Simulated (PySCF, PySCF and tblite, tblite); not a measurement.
# methyl formate (C₂H₄O₂): conformers and averaged spectra, part 2 of 2

PySCF and tblite. Atoms count from 0.

## (6) Couplings, conformer 1: B3LYP/pcJ-1

Job settings and geometry (Å):

```
{"job": {"xc": "B3LYP", "basis": "pcJ-1", "kind": "j"}, "charge": 0, "multiplicity": 1}
C     -1.003435    -0.141269     0.136779
O      0.195392    -0.628713    -0.446135
C      1.282583     0.109117    -0.244264
O      1.324295     1.131320     0.377292
H     -1.253960     0.854565    -0.257846
H     -1.788093    -0.860653    -0.123606
H     -0.904447    -0.065419     1.229829
H      2.148662    -0.371950    -0.744865
```

Output:

```text
coarse grid: 6824 points
cycle   1  E = -228.8811322434  dE =  5.752e-01  |g| = 9.022e-01  |ddm| = 2.188e+00
cycle   2  E = -228.4576411735  dE =  4.235e-01  |g| = 1.757e+00  |ddm| = 1.508e+00
cycle   3  E = -229.0082993003  dE = -5.507e-01  |g| = 2.990e-01  |ddm| = 1.156e+00
cycle   4  E = -229.0226676521  dE = -1.437e-02  |g| = 1.105e-01  |ddm| = 2.169e-01
cycle   5  E = -229.0246165715  dE = -1.949e-03  |g| = 1.522e-02  |ddm| = 5.235e-02
cycle   6  E = -229.0246630705  dE = -4.650e-05  |g| = 4.464e-03  |ddm| = 1.200e-02
cycle   7  E = -229.0246669458  dE = -3.875e-06  |g| = 7.901e-04  |ddm| = 3.105e-03
final grid: 66320 points
cycle   8  E = -229.0753204939  dE = -1.107e-04  |g| = 6.326e-03  |ddm| = 1.053e-02
cycle   9  E = -229.0753130013  dE =  7.493e-06  |g| = 8.734e-03  |ddm| = 7.156e-03
cycle  10  E = -229.0753266679  dE = -1.367e-05  |g| = 1.793e-03  |ddm| = 4.818e-03
cycle  11  E = -229.0753271173  dE = -4.494e-07  |g| = 8.140e-04  |ddm| = 1.268e-03
cycle  12  E = -229.0753272207  dE = -1.034e-07  |g| = 2.502e-04  |ddm| = 4.748e-04
cycle  13  E = -229.0753272324  dE = -1.168e-08  |g| = 2.159e-05  |ddm| = 1.493e-04
cycle  14  E = -229.0753272325  dE = -8.288e-11  |g| = 8.048e-06  |ddm| = 1.901e-05
converged SCF energy = -229.0753272325

Indirect spin-spin couplings (Hz)
  i      j    bonds     total        FC       PSO       DSO        SD
  0 C    1 O    1     19.432    22.404    -1.001    -0.107    -1.864
  0 C    2 C    2     -3.000    -2.635    -0.294    -0.058    -0.013
  0 C    3 O    3     -2.017    -2.277     0.241     0.009     0.010
  0 C    4 H    1    152.019   150.916     0.163     0.740     0.201
  0 C    5 H    1    153.870   152.779     0.222     0.682     0.187
  0 C    6 H    1    151.973   150.869     0.163     0.740     0.201
  0 C    7 H    3      5.492     5.535     0.585    -0.695     0.066
  1 O    2 C    1     39.139    31.275     7.775    -0.141     0.230
  1 O    3 O    2     -7.488     0.084    -8.714    -0.040     1.182
  1 O    4 H    2     -1.804    -1.277    -0.793     0.146     0.120
  1 O    5 H    2    -15.403   -14.986    -0.612     0.074     0.122
  1 O    6 H    2     -1.803    -1.276    -0.793     0.146     0.120
  1 O    7 H    2    -45.791   -46.696     0.721     0.124     0.059
  2 C    3 O    1     27.354    16.319    13.699    -0.077    -2.586
  2 C    4 H    3      1.824     2.162    -0.186    -0.118    -0.033
  2 C    5 H    3     10.104    10.180     0.530    -0.643     0.037
  2 C    6 H    3      1.841     2.177    -0.186    -0.117    -0.033
  2 C    7 H    1    231.453   230.605    -0.759     1.209     0.398
  3 O    4 H    4     -0.157    -0.458     0.302    -0.048     0.047
  3 O    5 H    4     -0.430    -0.665    -0.083     0.279     0.039
  3 O    6 H    4     -0.159    -0.459     0.301    -0.048     0.047
  3 O    7 H    2     -9.417   -10.632     1.112     0.438    -0.335
  4 H    5 H    2    -10.830   -11.087     2.660    -2.690     0.288
  4 H    6 H    2    -12.962   -13.328     2.371    -2.344     0.339
  4 H    7 H    4     -1.465    -1.234     1.904    -2.119    -0.016
  5 H    6 H    2    -10.846   -11.104     2.658    -2.688     0.288
  5 H    7 H    4     -0.477    -0.366     2.024    -2.143     0.008
  6 H    7 H    4     -1.468    -1.238     1.903    -2.118    -0.016
```

It took 18 s on 1 thread of Arm Neoverse N1, shared host; peak memory 0.71 GiB.

This run: HOMO -8.03 eV, LUMO -0.13 eV; dipole 1.93 D.

## (7) Excited states, conformer 1: wB97X-D/def2-SVPD in dichloromethane

Changed since step 6:

```diff
@@ -1,2 +1,2 @@
-{"job": {"xc": "B3LYP", "basis": "pcJ-1", "kind": "j"}, "charge": 0, "multiplicity": 1}
+{"job": {"xc": "wB97X-D", "basis": "def2-SVPD", "nstates": 6, "ntriplets": 0, "solvent": "dichloromethane", "kind": "uv"}, "charge": 0, "multiplicity": 1}
 C     -1.003435    -0.141269     0.136779
```

Output:

```text
coarse grid: 6824 points
cycle   1  E = -228.6594523959  dE =  6.078e-01  |g| = 8.413e-01  |ddm| = 3.290e+00
cycle   2  E = -228.5820234263  dE =  7.743e-02  |g| = 1.109e+00  |ddm| = 1.559e+00
cycle   3  E = -228.7968837586  dE = -2.149e-01  |g| = 9.784e-02  |ddm| = 9.157e-01
cycle   4  E = -228.7982012850  dE = -1.318e-03  |g| = 5.173e-02  |ddm| = 1.067e-01
cycle   5  E = -228.7986827613  dE = -4.815e-04  |g| = 6.838e-03  |ddm| = 4.221e-02
cycle   6  E = -228.7986945964  dE = -1.184e-05  |g| = 1.925e-03  |ddm| = 1.155e-02
cycle   7  E = -228.7986957557  dE = -1.159e-06  |g| = 5.080e-04  |ddm| = 3.817e-03
final grid: 66320 points
cycle   8  E = -228.8416679934  dE = -6.049e-05  |g| = 3.766e-03  |ddm| = 5.921e-02
cycle   9  E = -228.8416694628  dE = -1.469e-06  |g| = 3.234e-03  |ddm| = 1.109e-02
cycle  10  E = -228.8416714215  dE = -1.959e-06  |g| = 6.037e-04  |ddm| = 3.001e-03
cycle  11  E = -228.8416714929  dE = -7.142e-08  |g| = 2.751e-04  |ddm| = 1.280e-03
cycle  12  E = -228.8416715108  dE = -1.792e-08  |g| = 8.495e-05  |ddm| = 3.982e-04
cycle  13  E = -228.8416715124  dE = -1.574e-09  |g| = 2.884e-05  |ddm| = 1.091e-04
cycle  14  E = -228.8416715127  dE = -3.531e-10  |g| = 8.910e-06  |ddm| = 5.395e-05
converged SCF energy = -228.8416715127

Static polarisability (au): isotropic 40.625, principal 32.169 42.194 47.512

Singlet excitations
state   eV       nm        f      main configurations
  1   6.0917    203.5   0.00194   H->L 0.99
  2   8.1411    152.3   0.16060   H-1->L 0.91
  3   8.6809    142.8   0.05472   H->L+1 0.79, H->L+3 0.10
  4   8.6907    142.7   0.00007   H-2->L 0.90, H-4->L 0.08
  5   9.1270    135.8   0.03062   H-1->L+1 0.90
  6   9.5572    129.7   0.13124   H->L+2 0.69, H->L+4 0.16, H->L+3 0.10
```

Run time: 12 s. Hardware: 1 thread of Arm Neoverse N1, shared host; peak memory 0.54 GiB.

Key values: HOMO -10.55 eV, LUMO 1.83 eV; dipole 2.42 D; S1 6.09 eV.

## (8) Boltzmann average: properties at PBE0/pcSseg-1 in dichloromethane

Job settings and geometry (Å):

```
{"job": {"study": "conf", "smiles": "COC=O", "search": {"seed": 2893, "n_embed": 60, "ff_keep": 14, "window": 2.0, "nmax": 6, "temps": [100, 250, 273.15, 298.15, 800], "t_ref": 298.15, "order": 0.001, "w0": 100.0, "geom": true}, "level": {"nmr": {"xc": "PBE0", "basis": "pcSseg-1", "solvent": "dichloromethane"}, "sp": {"xc": "r2SCAN", "basis": "def2-TZVP", "solvent": "dichloromethane"}, "j": {"xc": "B3LYP", "basis": "pcJ-1"}, "uv": {"xc": "wB97X-D", "basis": "def2-SVPD", "nstates": 6, "ntriplets": 0, "solvent": "dichloromethane"}}, "kind": "conf"}, "charge": 0, "multiplicity": 1}
C     -1.003435    -0.141269     0.136779
O      0.195392    -0.628713    -0.446135
C      1.282583     0.109117    -0.244264
O      1.324295     1.131320     0.377292
H     -1.253960     0.854565    -0.257846
H     -1.788093    -0.860653    -0.123606
H     -0.904447    -0.065419     1.229829
H      2.148662    -0.371950    -0.744865
```

Output:

```text
conformer  sym    E(xTB)   E(DFT)   G(298.15 K)  weight  dipole/D
    1     Cs      0.000    0.000    0.000   1.0000    2.374

mean shielding (ppm) by class
class atoms           100 K      250 K   273.15 K   298.15 K      800 K
  0 C  0            133.057    133.057    133.057    133.057    133.057
  1 O  1            135.273    135.273    135.273    135.273    135.273
  2 C  2             16.319     16.319     16.319     16.319     16.319
  3 O  3            -92.778    -92.778    -92.778    -92.778    -92.778
  4 H  4,5,6         27.449     27.449     27.449     27.449     27.449
  5 H  7             23.331     23.331     23.331     23.331     23.331
```

The search (ETKDG and KDG, MMFF94s, GFN2-xTB) embedded 60 structures, kept 1 distinct ones after the force field and 1 after xTB; 1 was carried on (window 2.0 kcal/mol at the search's own energies). Energies: r2SCAN/def2-TZVP in dichloromethane with D3(BJ).

Conformer by conformer (298 K):

```
no.  group  mirror pair  ΔE xTB  ΔE DFT    ΔG  weight (%)  μ (D)  C0–O1–C2–O3 (°)      A, B, C (GHz)
  1     Cs           no    0.00    0.00  0.00       100.0   2.37                0  20.43, 6.93, 5.35
```

Energies in kcal/mol. ΔG holds xTB vibrations and rotation, symmetry numbers and mirror pairs.

Shifts against references run at the same level (17O H2O 342.0, 1H TMS 31.24, 13C TMS 185.3 ppm of shielding), by class of atoms, at 298 K:

```
     atoms                              environment  average
        C2                    ester carbonyl carbon    169.0
        C0                methyl carbon bonded to O     52.3
        H7     hydrogen on an ester carbonyl carbon     7.91
H4, H5, H6  hydrogen on a methyl carbon bonded to O     3.79
        O3                    ester carbonyl oxygen    434.8
        O1                      ester alkoxy oxygen    206.8
```

Couplings (Hz, B3LYP/pcJ-1; one pair named for each class), from conformers that hold 100 % of the weight:

```
 pair  bonds  average
C2–H7      1    231.4
C0–H4      1    152.6
O1–C2      1     39.1
C2–O3      1     27.4
C0–O1      1     19.4
O1–H7      2    -45.8
H4–H5      2    -11.6
O3–H7      2     -9.4
O1–O3      2     -7.5
O1–H4      2     -6.3
C0–H7      3      5.5
C2–H4      3      4.6
C0–O3      3     -2.0
H4–H7      4     -1.1
```

Effective distances for nuclear Overhauser effects, ⟨r⁻⁶⟩^(−1/6) over all pairs of two classes (Å): H4···H7 3.75.

Lowest and brightest singlet by conformer (wB97X-D/def2-SVPD in dichloromethane): no. 1 6.09 and 8.14 eV.

## (9) Shieldings, conformer 1: PBE0/pcSseg-1 in dimethylsulfoxide

Changed since step 7:

```diff
@@ -1,2 +1,2 @@
-{"job": {"xc": "wB97X-D", "basis": "def2-SVPD", "nstates": 6, "ntriplets": 0, "solvent": "dichloromethane", "kind": "uv"}, "charge": 0, "multiplicity": 1}
+{"job": {"xc": "PBE0", "basis": "pcSseg-1", "solvent": "dimethylsulfoxide", "kind": "nmr", "pop": false}, "charge": 0, "multiplicity": 1}
 C     -1.003435    -0.141269     0.136779
```

Output:

```text
coarse grid: 6824 points
cycle   1  E = -228.6381793667  dE =  5.810e-01  |g| = 8.013e-01  |ddm| = 2.339e+00
cycle   2  E = -228.4239733698  dE =  2.142e-01  |g| = 1.349e+00  |ddm| = 1.089e+00
cycle   3  E = -228.7477967035  dE = -3.238e-01  |g| = 1.699e-01  |ddm| = 7.527e-01
cycle   4  E = -228.7522622545  dE = -4.466e-03  |g| = 6.708e-02  |ddm| = 1.209e-01
cycle   5  E = -228.7530087979  dE = -7.465e-04  |g| = 7.915e-03  |ddm| = 3.363e-02
cycle   6  E = -228.7530215460  dE = -1.275e-05  |g| = 2.303e-03  |ddm| = 6.315e-03
cycle   7  E = -228.7530225644  dE = -1.018e-06  |g| = 4.410e-04  |ddm| = 1.563e-03
final grid: 66320 points
cycle   8  E = -228.7972374729  dE = -8.075e-06  |g| = 1.141e-02  |ddm| = 1.401e-02
cycle   9  E = -228.7972126858  dE =  2.479e-05  |g| = 1.663e-02  |ddm| = 1.275e-02
cycle  10  E = -228.7972599491  dE = -4.726e-05  |g| = 1.237e-03  |ddm| = 7.712e-03
cycle  11  E = -228.7972602338  dE = -2.847e-07  |g| = 2.489e-04  |ddm| = 6.964e-04
cycle  12  E = -228.7972602426  dE = -8.759e-09  |g| = 1.114e-04  |ddm| = 1.919e-04
cycle  13  E = -228.7972602450  dE = -2.440e-09  |g| = 1.303e-05  |ddm| = 7.022e-05
cycle  14  E = -228.7972602450  dE = -3.337e-11  |g| = 3.577e-06  |ddm| = 1.132e-05
converged SCF energy = -228.7972602450

GIAO shielding tensors (ppm)
atom      isotropic    diamagn.    paramagn.     s11        s22        s33       span
  0 C      133.060     247.143    -114.084    102.088    119.619    177.472     75.384
  1 O      134.719     398.180    -263.461    -64.160    225.656    242.660    306.819
  2 C       15.781     247.632    -231.851    -81.296     52.027     76.612    157.909
  3 O      -88.498     402.741    -491.239   -361.232   -214.944    310.683    671.914
  4 H       27.452      29.790      -2.339     24.165     25.344     32.847      8.682
  5 H       27.387      28.560      -1.173     23.761     26.098     32.301      8.540
  6 H       27.451      29.809      -2.357     24.164     25.344     32.846      8.682
  7 H       23.304      26.464      -3.160     19.064     23.589     27.260      8.197
```

Wall time 4.9 s (1 thread of Arm Neoverse N1, shared host); peak memory 0.54 GiB.

This run: HOMO -8.46 eV, LUMO 0.15 eV; dipole 2.34 D.

## (10) Averages: properties at PBE0/pcSseg-1 in dimethylsulfoxide

Job settings and geometry (Å):

```
{"job": {"study": "conf", "smiles": "COC=O", "search": {"seed": 2893, "n_embed": 60, "ff_keep": 14, "window": 2.0, "nmax": 6, "temps": [100, 250, 273.15, 298.15, 800], "t_ref": 298.15, "order": 0.001, "w0": 100.0, "geom": true}, "level": {"nmr": {"xc": "PBE0", "basis": "pcSseg-1", "solvent": "dimethylsulfoxide"}, "change": "PBE0/pcSseg-1; solvent dimethylsulfoxide", "top": 4}, "kind": "conf"}, "charge": 0, "multiplicity": 1}
C     -1.003435    -0.141269     0.136779
O      0.195392    -0.628713    -0.446135
C      1.282583     0.109117    -0.244264
O      1.324295     1.131320     0.377292
H     -1.253960     0.854565    -0.257846
H     -1.788093    -0.860653    -0.123606
H     -0.904447    -0.065419     1.229829
H      2.148662    -0.371950    -0.744865
```

Output:

```text
conformer  sym    E(xTB)   E(DFT)   G(298.15 K)  weight  dipole/D
    1     Cs      0.000    0.000    0.000   1.0000    2.344

mean shielding (ppm) by class
class atoms           100 K      250 K   273.15 K   298.15 K      800 K
  0 C  0             133.06     133.06     133.06     133.06     133.06
  1 O  1            134.719    134.719    134.719    134.719    134.719
  2 C  2             15.781     15.781     15.781     15.781     15.781
  3 O  3            -88.498    -88.498    -88.498    -88.498    -88.498
  4 H  4,5,6          27.43      27.43      27.43      27.43      27.43
  5 H  7             23.304     23.304     23.304     23.304     23.304
```

Against the first level, at 298 K (shifts, ppm; largest changes first):

```
     atoms  PBE0/pcSseg-1 in dichloromethane  PBE0/pcSseg-1 in dimethylsulfoxide  change
        O3                             434.8                               431.6    -3.2
        O1                             206.8                               208.4    +1.6
        C2                             169.0                               169.7    +0.7
        C0                              52.3                                52.4    +0.2
        H7                              7.91                                7.94   +0.02
H4, H5, H6                              3.79                                3.81   +0.02
```

Weights: from r2SCAN/def2-TZVP in dichloromethane energies 1: 100 %; from PBE0/pcSseg-1 in dimethylsulfoxide energies 1: 100 % (with a dispersion term where the level has one and the same thermal terms, so they don't follow from the SCF energies alone).

## (11) Summary of results

This closing draws on all 2 parts.

```
                                              quantity                                                 value
                                            conformers  1; the first in weight is no. 1 (Cs), 100 % at 298 K
                               root-mean-square dipole                                                2.37 D
averaged 13C shifts (PBE0/pcSseg-1 in dichloromethane)                                       169.0, 52.3 ppm
 averaged 1H shifts (PBE0/pcSseg-1 in dichloromethane)                                        7.91, 3.79 ppm
```

In words: The search found one conformer in the window, so the averages are its own values. Going from PBE0/pcSseg-1 in dichloromethane to PBE0/pcSseg-1 in dimethylsulfoxide moves O3 most, by 3.2 ppm.
